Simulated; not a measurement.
Breaking the C1–S2 bond in CS (multiplicity 1 held). Energies count from the point at 1.532 Å.


Restricted levels (R-, RO-) in cc, def2 and unpolarised 6-31G sets keep to the state of the molecule at rest. U- levels take the lowest unrestricted solution at each point, which mixes spins at long bonds. Full CI gives the lowest state of the spin. Left out are points that failed, MP2 points that dive below the minimum, some coupled-cluster points behind a jump of the amplitudes or a sharp parting from full CI or MRCI, small-basis points behind a change of solution, and semi-empirical points at long bonds. Of the coupled-cluster curves, these end over 12 kcal/mol above U-CCSD(T), on another limit or by the restricted method's failure: R-CCSDT(Q)/6-31G. That curve falls far below full CI at 2.298 Å and jumps far above it at 2.681 Å; its points from 2.298 Å on are listed but do not describe the ground-state curve. Curves can end on different states.

Frozen-core correlation.

Codes used: unnamed code (Gaussian basis) for Hartree–Fock, density functionals and correlated methods. Values without a source in brackets are computed.

Energies in kcal/mol.

```csv
R (Å),R-MP2/6-31G,R-SCS-MP2/6-31G,U-CCSD/6-31G,R-CCSDT(Q)/6-31G,FCI/6-31G
1.226,152.0,151.3,150.3,153.1,153.2
1.379,37.7,37.4,36.7,38.4,38.4
1.532,0.0,0.0,0.0,0.0,0.0
1.685,-1.7,-1.3,-0.6,-2.9,-2.9
1.838,13.2,14.0,12.9,9.2,9.4
2.068,54.0,54.4,41.3,33.0,36.1
2.298,114.5,111.5,67.7,26.1,61.6
2.681,174.1,167.3,97.6,167.9,92.6
3.064,194.6,186.9,110.3,177.6,108.7
3.524,205.4,197.5,112.9,185.6,116.4
4.136,211.0,203.0,113.8,189.5,119.2
4.902,213.1,205.1,114.2,left out,120.1
6.128,213.8,205.7,114.4,190.8,120.3
```

Doubts at one or more of the structures used: a restricted determinant that unrestricted orbitals would lower (R-MP2/6-31G, R-SCS-MP2/6-31G, R-CCSDT(Q)/6-31G); a spin-contaminated determinant (U-CCSD/6-31G); T1 above 0.05 (U-CCSD/6-31G, R-CCSDT(Q)/6-31G); the program's own flag: large difference (U-CCSD/6-31G).

The program is a first-principles code.
